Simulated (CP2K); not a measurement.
# triplet HF at 3 levels

Aim: a comparison of 3 runs (AM1, PM3, PM6) of triplet HF. 

The results are computed with CP2K 2026.2.

9 further runs of the same task are left out: 8 that didn't finish, 1 set aside as unsound or not needed.

## (1) Starting point

HF has 2 atoms, charge 0, and is taken as a triplet. As SMILES of the parent species, `F`. The coordinates come from a PBE0-D4/def2-TZVP relaxation. That shape belongs to the parent species and isn't relaxed for this state.

Bond lengths: F1–H2 0.920 Å.

## (2) The energy at AM1 (run 1)

Input file molecule.inp:

```
&GLOBAL
 PROJECT_NAME molecule
 RUN_TYPE ENERGY
 PRINT_LEVEL MEDIUM
&END GLOBAL

&FORCE_EVAL
 METHOD Quickstep
 &DFT
  MULTIPLICITY 3
  LSD T
  &QS
   METHOD AM1
   EPS_DEFAULT 1.0E-10
   &SE
    &COULOMB
     CUTOFF [angstrom] 50
     RC_RANGE [angstrom] 0
    &END COULOMB
    &EXCHANGE
     CUTOFF [angstrom] 50
     RC_RANGE [angstrom] 0
    &END EXCHANGE
   &END SE
  &END QS
  &POISSON
   PERIODIC NONE
   POISSON_SOLVER ANALYTIC
  &END POISSON
  &SCF
   SCF_GUESS ATOMIC
   EPS_SCF 1.0E-07
   MAX_SCF 40
   &OT
    MINIMIZER DIIS
    PRECONDITIONER FULL_SINGLE_INVERSE
   &END OT
   &OUTER_SCF
    EPS_SCF 1.0E-07
    MAX_SCF 5
   &END OUTER_SCF
  &END SCF
  &PRINT
   &MOMENTS
    PERIODIC F
    REFERENCE COM
    MAX_MOMENT 1
   &END MOMENTS
   &MO_CUBES
    NLUMO 1
    NHOMO -1
    WRITE_CUBE F
   &END MO_CUBES
   &HIRSHFELD OFF
   &END HIRSHFELD
  &END PRINT
 &END DFT
 # structure
 &SUBSYS
  # box in angstrom
  &CELL
   ABC 10.8 10.3 10.4
   PERIODIC NONE
  &END CELL
  &COORD
   F      5.010000     5.294600     5.003600
   H      5.790000     5.005400     5.396400
  &END COORD
 &END SUBSYS
&END FORCE_EVAL
```

The run is started by

```sh
$ OMP_NUM_THREADS=1 cp2k.psmp -i molecule.inp > molecule.out 2>&1
```

What it wrote:

```text
CP2K| version string:                                       CP2K version 2026.2
[...]
 GLOBAL| Method name                                                        CP2K
[...]
 GLOBAL| Run type                                                         ENERGY
[...]
                             - Atoms:                                          2
[...]
                             - Spherical basis functions:                      5
[...]
 Number of electrons:                                                          5
[...]
     1 OT DIIS     0.80E-01    0.0     0.26235409       -17.7734244723 -1.78E+01
[...]
    16 OT DIIS     0.80E-01    0.0     0.00000003       -18.0932825830 -7.95E-12
  *** SCF run converged in    16 steps ***
  Core-core repulsion energy [eV]:                             82.95631274782714
  Core Hamiltonian energy [eV]:                              -787.61768353795253
  Two-electron integral energy [eV]:                          424.63622640051454
  Electronic energy [eV]:                                    -575.29957033769517
  Total energy [eV]:                                         -492.34325758986807
  Atomic reference energy [eV]:                               496.76551424425378
  Heat of formation [kcal/mol]:                               101.97966918322599
[...]
 SE_DIPOLE| Moment [Debye]          0.90030838      -0.33380664       0.45338606
 SE_DIPOLE| Derivative [a.u.]       0.00000000       0.00000000       0.00000000
 *** WARNING in qs_scf_post_se.F:140 :: Printing of MO cube files not ***
 *** implemented for Semi-Empirical method.                           ***
 ENERGY| Total FORCE_EVAL ( QS ) energy [hartree]            -18.093282582952618
[...]
```

It took 0.34 s on 1 thread of Arm Neoverse V2, shared host.

## (3) The energy at PM3 (run 2)

Input file qs.inp:

```
&GLOBAL
    PROJECT_NAME qs
    RUN_TYPE ENERGY
    PRINT_LEVEL MEDIUM
&END GLOBAL
&FORCE_EVAL
    METHOD Quickstep
    &DFT
        MULTIPLICITY 3
        SPIN_POLARIZED T
        &QS
            METHOD PM3
            EPS_DEFAULT 1.0E-10
            &SE
                &COULOMB
                    CUTOFF [angstrom] 50
                    RC_RANGE [angstrom] 0
                &END COULOMB
                &EXCHANGE
                    CUTOFF [angstrom] 50
                    RC_RANGE [angstrom] 0
                &END EXCHANGE
            &END SE
        &END QS
        &POISSON
            PERIODIC NONE
            POISSON_SOLVER ANALYTIC
        &END POISSON
        &SCF
            SCF_GUESS ATOMIC
            EPS_SCF 1.0E-06
            MAX_SCF 150
            ADDED_MOS 8
            &DIAGONALIZATION
                ALGORITHM STANDARD
            &END DIAGONALIZATION
            &MIXING
                METHOD DIRECT_P_MIXING
                ALPHA 0.4
            &END MIXING
        &END SCF
        &PRINT
            &MOMENTS
                PERIODIC F
                REFERENCE COM
                MAX_MOMENT 1
            &END MOMENTS
            &MO ON
                ENERGIES T
                OCCUPATION_NUMBERS T
                NDIGITS 6
                &EACH
                    QS_SCF 0
                &END EACH
                ADD_LAST NUMERIC
            &END MO
            &HIRSHFELD OFF
            &END HIRSHFELD
        &END PRINT
    &END DFT
    &SUBSYS
        &CELL
            ABC 16.8 16.3 16.4
            PERIODIC NONE
        &END CELL
        &COORD
            UNIT bohr
            F     -0.7369932     0.2732544    -0.3711422
            H      0.7369932    -0.2732544     0.3711422
        &END COORD
        &TOPOLOGY
            &CENTER_COORDINATES
            &END CENTER_COORDINATES
        &END TOPOLOGY
    &END SUBSYS
&END FORCE_EVAL
```

The run is started by

```sh
$ OMP_NUM_THREADS=1 cp2k.psmp qs.inp > qs.out
```

What it wrote:

```text
CP2K| version string:                                       CP2K version 2026.2
[...]
 GLOBAL| Method name                                                        CP2K
[...]
 GLOBAL| Run type                                                         ENERGY
[...]
 *** WARNING in qs_environment.F:2191 :: More ADDED_MOs requested for beta ***
 *** spin than available.                                                  ***
 *** WARNING in qs_environment.F:2210 :: More added MOs requested than     ***
 *** available. The full set of unoccupied MOs will be used. Use           ***
 *** 'ADDED_MOS -1' to always use all available MOs and to get rid of this ***
[...]
                             - Atoms:                                          2
[...]
                             - Spherical basis functions:                      5
[...]
 Number of electrons:                                                          5
[...]
     1 P_Mix/Diag. 0.40E+00    0.0     0.69488103       -15.9041012933 -1.59E+01
[...]
    12 DIIS/Diag.  0.12E-07    0.0     0.00000001       -16.4866441973 -1.29E-12
  *** SCF run converged in    12 steps ***
  Core-core repulsion energy [eV]:                             74.38532258777245
  Core Hamiltonian energy [eV]:                              -744.21271795317648
  Two-electron integral energy [eV]:                          442.40598321295880
  Electronic energy [eV]:                                    -523.00972634669699
  Total energy [eV]:                                         -448.62440375892459
  Atomic reference energy [eV]:                               453.66899424425361
  Heat of formation [kcal/mol]:                               116.33102939615884
[...]
 SE_DIPOLE| Moment [Debye]          0.81979292      -0.30395399       0.41283929
 SE_DIPOLE| Derivative [a.u.]       0.00000000       0.00000000       0.00000000
 ENERGY| Total FORCE_EVAL ( QS ) energy [hartree]            -16.486644197289998
[...]
```

It took 0.26 s on 1 thread of Arm Neoverse V2, shared host.

## (4) The energy at PM6 (run 3)

Input file run.inp:

```
&FORCE_EVAL
 METHOD Quickstep
 &DFT
  MULTIPLICITY 3
  UNRESTRICTED_KOHN_SHAM T
  &QS
   METHOD PM6
   EPS_DEFAULT 1.0E-10
   &SE
    &COULOMB
     CUTOFF [angstrom] 50
     RC_RANGE [angstrom] 0
    &END COULOMB
    &EXCHANGE
     CUTOFF [angstrom] 50
     RC_RANGE [angstrom] 0
    &END EXCHANGE
   &END SE
  &END QS
  &POISSON
   PERIODIC NONE
   POISSON_SOLVER ANALYTIC
  &END POISSON
  &SCF
   SCF_GUESS ATOMIC
   EPS_SCF 1.0E-07
   MAX_SCF 100
   ADDED_MOS 8
   &DIAGONALIZATION
    ALGORITHM STANDARD
   &END DIAGONALIZATION
   &MIXING
    METHOD DIRECT_P_MIXING
    ALPHA 0.4
   &END MIXING
  &END SCF
  &PRINT
   &MOMENTS
    PERIODIC F
    REFERENCE COM
    MAX_MOMENT 1
   &END MOMENTS
   &MO ON
    ENERGIES T
    OCCUPATION_NUMBERS T
    NDIGITS 6
    &EACH
     QS_SCF 0
    &END EACH
    ADD_LAST NUMERIC
   &END MO
   &HIRSHFELD OFF
   &END HIRSHFELD
  &END PRINT
 &END DFT
 &SUBSYS
  &CELL
   ABC 8.8 8.3 8.4
   PERIODIC NONE
  &END CELL
  &COORD
   F     -0.390000     0.144600    -0.196400
   H      0.390000    -0.144600     0.196400
  &END COORD
  &TOPOLOGY
   &CENTER_COORDINATES
   &END CENTER_COORDINATES
  &END TOPOLOGY
 &END SUBSYS
&END FORCE_EVAL

&GLOBAL
 PROJECT run
 RUN_TYPE ENERGY
 PRINT_LEVEL MEDIUM
&END GLOBAL
```

The run is started by

```sh
$ OMP_NUM_THREADS=1 cp2k.psmp run.inp > run.out
```

What it wrote:

```text
CP2K| version string:                                       CP2K version 2026.2
[...]
 GLOBAL| Method name                                                        CP2K
[...]
 GLOBAL| Run type                                                         ENERGY
[...]
 *** WARNING in qs_environment.F:2191 :: More ADDED_MOs requested for beta ***
 *** spin than available.                                                  ***
 *** WARNING in qs_environment.F:2210 :: More added MOs requested than     ***
 *** available. The full set of unoccupied MOs will be used. Use           ***
 *** 'ADDED_MOS -1' to always use all available MOs and to get rid of this ***
[...]
                             - Atoms:                                          2
[...]
                             - Spherical basis functions:                      5
[...]
 Number of electrons:                                                          5
[...]
     1 P_Mix/Diag. 0.40E+00    0.0     0.60108999       -16.8209841385 -1.68E+01
[...]
    11 DIIS/Diag.  0.95E-11    0.0     1.2781E-09       -17.5048061525 -6.11E-11
  *** SCF run converged in    11 steps ***
  Core-core repulsion energy [eV]:                             77.68898990465514
  Core Hamiltonian energy [eV]:                              -774.44102463661102
  Two-electron integral energy [eV]:                          440.84407036572202
  Electronic energy [eV]:                                    -554.01898945375001
  Total energy [eV]:                                         -476.32999954909485
  Atomic reference energy [eV]:                               482.48304624425373
  Heat of formation [kcal/mol]:                               141.89263886774623
[...]
 SE_DIPOLE| Moment [Debye]          0.61479957      -0.22794876       0.30960676
 SE_DIPOLE| Derivative [a.u.]       0.00000000       0.00000000       0.00000000
 ENERGY| Total FORCE_EVAL ( QS ) energy [hartree]            -17.504806152456233
[...]
```

Run time: 0.22 s. Hardware: 1 thread of Arm Neoverse V2, shared host.

## (5) The series

```tsv
run	level	SCF convergence threshold	iteration cap	energy (Eh)	dipole moment (D)	heat of formation (kcal/mol)	wall time
1	AM1	1e-07	40	-18.093283	1.06	102.0	0.34 s
2	PM3	1e-06	150	-16.486644	0.97	116.3	0.26 s
3	PM6	1e-07	100	-17.504806	0.73	141.9	0.22 s
```

## (6) Summary of results

| quantity | value |
| --- | --- |
| run 3: total energy | -17.50481 Eh |
| run 3: dipole moment | 0.73 D |
| run 3: HOMO energy (highest over α and β) | -6.80 eV |
| run 3: LUMO energy (lowest over α and β) | -4.29 eV |
| run 3: heat of formation | 141.9 kcal/mol |

The dipole moment (its size) runs from 0.73 D (PM6) to 1.06 D (AM1). Force-field and semi-empirical energies have zeros of their own, so their totals don't compare. All runs together took 0.82 s, the longest 0.34 s.
